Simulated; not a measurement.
Input (wB97M-V/def2-TZVPD):

Input:
```yaml
crystal:
  periodic: [false, false, false]
  atoms:
    - {symbol: Al, position_ang: [-0.00000000, -0.00000000, -0.00000000]}
    - {symbol: H, position_ang: [0.67946849, -0.42854823, 1.36068290]}
    - {symbol: H, position_ang: [-0.32995491, 1.52085440, -0.27371628]}
    - {symbol: H, position_ang: [-0.34951358, -1.09230618, -1.08696662]}
basis:
  gaussian:
    orbitals: def2-TZVPD
hamiltonian:
  xc: {name: wB97M-V}
total_charge: -1
magnetization: {spin_polarized: true, initial_magnetization: 1}
```

Output:

```
Functional definition: wB97M-V
integrals: 0.02 GiB planned
426 factors; their error is unknown
integrals: 0.05 GiB planned
189 factors; integrals over basis functions are off by at most 1.2e-5 eV
mean field: 0.29 GiB planned
mean field evaluation 1: about -6643.7259 eV, gradient 6.1e0 eV
mean field evaluation 2: about -6644.0389 eV, gradient 2.6e0 eV
mean field evaluation 4: about -6644.0683 eV, gradient 1.4e-1 eV
mean field evaluation 8: about -6644.0764 eV, gradient 1.0e-2 eV
mean field evaluation 16: about -6644.0764 eV, gradient 2.1e-5 eV
mean field -6644.07637586 eV, -244.1653032960 hartree, gradient 2.1e-5 eV, S^2 0.752175; 1 other end points of the search recorded, 0 dependent functions left out
reference -6644.07641749 eV, -244.1653048261 hartree; 9, 8 occupied and 61, 62 virtual orbitals, 426 factors
Total energy: -6644.07641749 eV, -244.1653048261 hartree
```

This state (charge -1, doublet) is run at the relaxed geometry of the species with charge 0 and multiplicity 1.
